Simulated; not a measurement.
in.yaml

```yaml
crystal:
  periodic: [false, false, false]
  atoms:
    - {symbol: B, position_ang: [0.000000, 0.715616, 0.992391]}
    - {symbol: Si, position_ang: [0.000000, 0.025459, -0.685824]}
    - {symbol: C, position_ang: [0.000000, -0.688224, 0.892036]}
    - {symbol: H, position_ang: [0.000000, -0.184056, -2.163841]}
basis:
  gaussian: {orbitals: "6-31G*", point_charges: [{charge: 0.50, position_ang: [3.029, -0.577, -0.473]}]}
magnetization: {spin_polarized: false, initial_magnetization: 1}
correlation: {method: bccd_t, electrons: all, diis_vectors: 2}
output: {forces: true}
```

```sh
$ dft run in.yaml --threads 1 --pin off --events-out ev --progress --plain --max-ram 2393MiB
```

**Question.** One thing in this input was set wrong on purpose, beside settings that are merely unusual. What is the gravest fault, and what does the program do?

**Answer.** Multiplicity of wrong parity. How the run ends: refused.
```
Error: a molecule whose nuclei and cores have a total charge of 26 cannot have a net charge of 0 together with 1 unpaired electrons
```

The BCCD(T)/6-31G* run behind this (4 atoms in its input) lasted 0.03 s of wall time on one thread of Intel Xeon 6975P-C. The host was shared, and the program was a development build.
